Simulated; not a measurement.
Redistribution: C5H12 + C2H3N → C4H11N + C3H4

Species: C5H12 (pentane) `CCCCC`, singlet; C2H3N `C#CN`, singlet; C4H11N (butylamine) `CCCCN`, singlet; C3H4 `C#CC`, singlet. The partners trade CH3 for NH2; both sit on C, so the bond types are kept.

Shapes, held fixed at every level: PBE0-D4/def2-TZVP. Flexible molecules stand in one conformer, not always the lowest. Programs: an electronic-structure code. Electronic energies: no zero-point or thermal term.

Estimate ΔE of this reaction.

The highest level, CCSD(T)/CBS estimate, gives ΔE = -8.7 kJ/mol; the levels span -8.9 to +0.9. They disagree on the sign: 1 of 7 are positive. The column of differences is taken from that level and isn't an error. No measured value is set beside it here. The CBS estimate extrapolates MP2 from def2-TZVPP and def2-QZVPP and adds CCSD(T) − MP2 in the triple-zeta set, cores frozen.

```tsv
level	kind	ΔE (kJ/mol)	less CCSD(T)/CBS estimate
HF/def2-TZVPP	Hartree–Fock	-6.3	+2.4
PBE-D4/def2-TZVPP	GGA	+0.9	+9.6
B3LYP-D4/def2-TZVPP	global hybrid	-2.4	+6.3
wB97M-V/def2-TZVPP	range-separated hybrid	-4.8	+3.9
B2PLYP/def2-TZVPP	double hybrid	-4.5	+4.2
CCSD(T)/def2-TZVPP	coupled cluster or CI	-8.9	-0.2
CCSD(T)/CBS estimate	coupled cluster or CI	-8.7	0.0
```

Run times: 22 of the runs behind this (inputs of 6 to 17 atoms) needed 0.6 s to 4.1 min of wall time each (median 3.7 s), on 2 to 4 threads of various AMD EPYC, Arm Neoverse and Intel Xeon processors (where recorded), plus one NVIDIA H100 GPU for 5 of the runs. Some hosts and some GPUs were shared, and the program was a development build.
